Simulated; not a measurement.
Born–Oppenheimer molecular dynamics of C3H2O (6 atoms, charge 0, multiplicity 1). It goes on from the last frame of an earlier run, with new velocities.

All numbers below come from an electronic-structure code, RKS PBE-D4/def2-SVP.

```json
{
  "ensemble": "NVT, Nosé–Hoover chain",
  "time step": "0.25 fs",
  "steps asked": "150",
  "set temperature": "500 K",
  "thermostat": "time constant 3 fs, chain length 1",
  "seed": "101234"
}
```

Frames 0.25 fs apart, positions in Å, forces in eV/Å.

Velocities at 17.5 fs (Å/ps):

```
C -4.94 1.41 -9.25
C -3.82 2.03 2.09
C 1.20 -6.62 1.30
O 2.72 0.93 0.11
H 17.16 28.50 47.38
H 29.74 -5.33 20.66
```

```xyz
6
Properties=species:S:1:pos:R:3:forces:R:3 time_fs=17.5 energy_less_start_eV=0.140 T=706
C -0.678 0.137 -0.117 0.80 -1.25 -0.01
C 0.192 -0.891 0.057 0.34 -0.77 0.44
C 0.935 -1.982 0.235 -0.69 -0.79 -1.46
O 1.457 -3.086 0.150 -0.87 2.82 0.75
H -1.435 0.122 -0.927 0.09 -0.20 -0.16
H -0.764 1.048 0.490 0.33 0.19 0.44
6
Properties=species:S:1:pos:R:3:forces:R:3 time_fs=17.8 energy_less_start_eV=0.143 T=750
C -0.679 0.137 -0.119 1.14 -1.17 0.44
C 0.191 -0.891 0.058 0.40 -0.90 0.41
C 0.936 -1.983 0.235 -0.81 -0.58 -1.48
O 1.458 -3.086 0.151 -0.83 2.72 0.75
H -1.430 0.129 -0.915 -0.22 -0.22 -0.51
H -0.756 1.047 0.495 0.32 0.14 0.38
6
Properties=species:S:1:pos:R:3:forces:R:3 time_fs=18.0 energy_less_start_eV=0.154 T=776
C -0.680 0.137 -0.122 1.52 -1.07 0.93
C 0.190 -0.890 0.059 0.46 -1.02 0.39
C 0.936 -1.985 0.235 -0.93 -0.36 -1.49
O 1.459 -3.085 0.151 -0.78 2.61 0.75
H -1.426 0.136 -0.903 -0.57 -0.25 -0.89
H -0.748 1.045 0.501 0.31 0.08 0.32
6
Properties=species:S:1:pos:R:3:forces:R:3 time_fs=18.2 energy_less_start_eV=0.172 T=782
C -0.682 0.138 -0.124 1.92 -0.98 1.45
C 0.189 -0.890 0.059 0.51 -1.15 0.36
C 0.936 -1.987 0.235 -1.06 -0.12 -1.51
O 1.459 -3.085 0.151 -0.72 2.49 0.74
H -1.421 0.144 -0.891 -0.94 -0.26 -1.29
H -0.740 1.044 0.507 0.29 0.02 0.24
6
Properties=species:S:1:pos:R:3:forces:R:3 time_fs=18.5 energy_less_start_eV=0.198 T=768
C -0.683 0.138 -0.126 2.35 -0.89 1.98
C 0.188 -0.889 0.060 0.56 -1.27 0.33
C 0.936 -1.989 0.236 -1.19 0.11 -1.52
O 1.460 -3.084 0.151 -0.67 2.36 0.74
H -1.418 0.151 -0.880 -1.32 -0.27 -1.69
H -0.731 1.043 0.514 0.27 -0.05 0.16
6
Properties=species:S:1:pos:R:3:forces:R:3 time_fs=18.8 energy_less_start_eV=0.229 T=737
C -0.684 0.138 -0.129 2.77 -0.80 2.50
C 0.187 -0.889 0.060 0.60 -1.39 0.30
C 0.936 -1.991 0.236 -1.33 0.35 -1.53
O 1.461 -3.083 0.151 -0.60 2.22 0.73
H -1.415 0.158 -0.869 -1.69 -0.26 -2.08
H -0.721 1.041 0.520 0.25 -0.13 0.07
6
Properties=species:S:1:pos:R:3:forces:R:3 time_fs=19.0 energy_less_start_eV=0.263 T=696
C -0.685 0.138 -0.131 3.17 -0.72 2.99
C 0.186 -0.889 0.061 0.65 -1.50 0.27
C 0.937 -1.993 0.235 -1.46 0.60 -1.54
O 1.461 -3.083 0.151 -0.53 2.08 0.73
H -1.413 0.166 -0.860 -2.04 -0.25 -2.43
H -0.712 1.040 0.527 0.22 -0.20 -0.02
6
Properties=species:S:1:pos:R:3:forces:R:3 time_fs=19.2 energy_less_start_eV=0.296 T=651
C -0.685 0.138 -0.133 3.52 -0.65 3.42
C 0.185 -0.889 0.062 0.69 -1.60 0.24
C 0.936 -1.995 0.235 -1.59 0.84 -1.54
O 1.462 -3.082 0.151 -0.46 1.92 0.72
H -1.412 0.173 -0.851 -2.34 -0.24 -2.72
H -0.702 1.038 0.534 0.19 -0.27 -0.11
6
Properties=species:S:1:pos:R:3:forces:R:3 time_fs=19.5 energy_less_start_eV=0.324 T=612
C -0.686 0.138 -0.135 3.80 -0.59 3.76
C 0.184 -0.888 0.063 0.72 -1.70 0.21
C 0.936 -1.997 0.235 -1.72 1.08 -1.55
O 1.462 -3.081 0.152 -0.39 1.76 0.71
H -1.413 0.180 -0.845 -2.57 -0.22 -2.93
H -0.692 1.037 0.541 0.16 -0.33 -0.20
6
Properties=species:S:1:pos:R:3:forces:R:3 time_fs=19.8 energy_less_start_eV=0.343 T=587
C -0.686 0.138 -0.137 3.99 -0.53 4.01
C 0.183 -0.888 0.063 0.75 -1.80 0.18
C 0.936 -1.999 0.235 -1.85 1.32 -1.55
O 1.463 -3.080 0.152 -0.31 1.60 0.70
H -1.415 0.188 -0.840 -2.70 -0.20 -3.04
H -0.681 1.035 0.548 0.12 -0.39 -0.29
6
Properties=species:S:1:pos:R:3:forces:R:3 time_fs=20.0 energy_less_start_eV=0.352 T=579
C -0.686 0.138 -0.139 4.07 -0.48 4.15
C 0.182 -0.888 0.064 0.78 -1.88 0.14
C 0.936 -2.001 0.234 -1.97 1.54 -1.55
O 1.464 -3.079 0.152 -0.24 1.44 0.69
H -1.418 0.195 -0.836 -2.73 -0.18 -3.04
H -0.671 1.032 0.555 0.08 -0.44 -0.38
6
Properties=species:S:1:pos:R:3:forces:R:3 time_fs=20.2 energy_less_start_eV=0.350 T=591
C -0.686 0.138 -0.140 4.04 -0.42 4.17
C 0.181 -0.889 0.065 0.81 -1.96 0.11
C 0.935 -2.002 0.234 -2.08 1.76 -1.55
O 1.464 -3.077 0.153 -0.16 1.27 0.68
H -1.424 0.202 -0.835 -2.64 -0.17 -2.94
H -0.660 1.030 0.561 0.04 -0.48 -0.46
```

Of the whole run (38 fs, mean temperature of the second half 501 K): The conserved energy stayed within 0.2 meV per atom of its start (net change 0.025 meV per atom), so the integration is sound. A run of 0.037 ps of so small a system gives no equilibrium averages.

Time of the run: 2.4 min on 1 CPU thread of a shared host.
